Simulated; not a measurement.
Input file for the program: U-CCSD(T)/6-31G on SiO, a point of a bond scan (R = 1.664 Å).

Input:
```yaml
crystal:
  periodic: [false, false, false]
  atoms:
    - {symbol: Si, position_ang: [-0.00000000, -0.00000000, -0.55023826]}
    - {symbol: O, position_ang: [0.00000000, 0.00000000, 1.11423248]}
basis:
  gaussian:
    orbitals: 6-31G
correlation: {method: ccsd_t, electrons: outside_noble_gas}
scf: {omitted_lower_state_checks: [cluster_reference]}
magnetization: {spin_polarized: true, initial_magnetization: 0}
```

Output:

```
WARN dft: RAYON_NUM_THREADS=1 ignored (pool sized by the plan → 1); use --threads N
Functional definition: HF
these checks for a lower state are left out or cut short: cluster_reference
integrals: 0.00 GiB planned
215 factors; integrals over basis functions are off by at most 1.3e-4 eV
mean field: 0.05 GiB planned
mean field evaluation 1: about -9890.7549 eV, gradient 3.4e1 eV
mean field evaluation 2: about -9890.7959 eV, gradient 3.4e1 eV
mean field evaluation 4: about -9896.5254 eV, gradient 1.6e0 eV
mean field evaluation 8: about -9896.5738 eV, gradient 1.9e-1 eV
mean field evaluation 16: about -9896.5753 eV, gradient 1.2e0 eV
mean field evaluation 32: about -9896.6458 eV, gradient 4.1e-4 eV
mean field evaluation 64: about -9896.5913 eV, gradient 1.7e-2 eV
mean field evaluation 96: about -9894.4763 eV, gradient 2.8e0 eV
mean field evaluation 128: about -9896.6450 eV, gradient 6.5e-2 eV
mean field evaluation 160: about -9896.6458 eV, gradient 7.7e-4 eV
mean field evaluation 192: about -9886.6757 eV, gradient 2.2e1 eV
mean field evaluation 224: about -9894.6153 eV, gradient 1.3e-1 eV
mean field evaluation 256: about -9896.4320 eV, gradient 1.5e0 eV
mean field -9896.64580359 eV, -363.6950250944 hartree, gradient 2.2e-6 eV, S^2 0.508506; 16 other end points of the search recorded, 0 dependent functions left out
6 core orbitals not correlated
reference -9896.64580359 eV, -363.6950250944 hartree; 5, 5 occupied and 11, 11 virtual orbitals, 215 factors
second order -4.55379678 eV of doubles, -0.00000000 eV of singles
coupled cluster: 0.05 GiB planned
cycle   1  -4.37628354 eV  change    1.8e-1 eV  update   1.6e-1
cycle   2  -4.87342457 eV  change   -5.0e-1 eV  update   8.8e-2
cycle   3  -5.38031579 eV  change   -5.1e-1 eV  update   7.7e-2
cycle   4  -5.45803967 eV  change   -7.8e-2 eV  update   3.7e-2
cycle   5  -5.49494363 eV  change   -3.7e-2 eV  update   1.8e-2
cycle   6  -5.53702349 eV  change   -4.2e-2 eV  update   7.0e-3
cycle   7  -5.52141194 eV  change    1.6e-2 eV  update   4.8e-3
cycle   8  -5.53988899 eV  change   -1.8e-2 eV  update   2.6e-3
cycle   9  -5.54351857 eV  change   -3.6e-3 eV  update   1.0e-3
cycle  10  -5.54251600 eV  change    1.0e-3 eV  update   3.0e-4
cycle  11  -5.54295334 eV  change   -4.4e-4 eV  update   1.2e-4
cycle  12  -5.54303577 eV  change   -8.2e-5 eV  update   3.9e-5
cycle  13  -5.54300115 eV  change    3.5e-5 eV  update   1.7e-5
cycle  14  -5.54300384 eV  change   -2.7e-6 eV  update   8.0e-6
coupled cluster: 0.05 GiB planned
perturbative correction -0.22467912 eV, -0.0082568054 hartree
WARN: the results are in doubt because among natural orbitals full CI differs from the method by -0.106 eV
Total energy: -9902.41348655 eV, -363.9069835338 hartree
In doubt: among natural orbitals full CI differs from the method by -0.106 eV
Checks for a lower state left out: cluster_reference
```

The run converged. Its determinant has ⟨S²⟩ = 0.51, a mixture of spin states.

Warnings raised: large difference.

Cost: roughly 0.6 core-seconds.
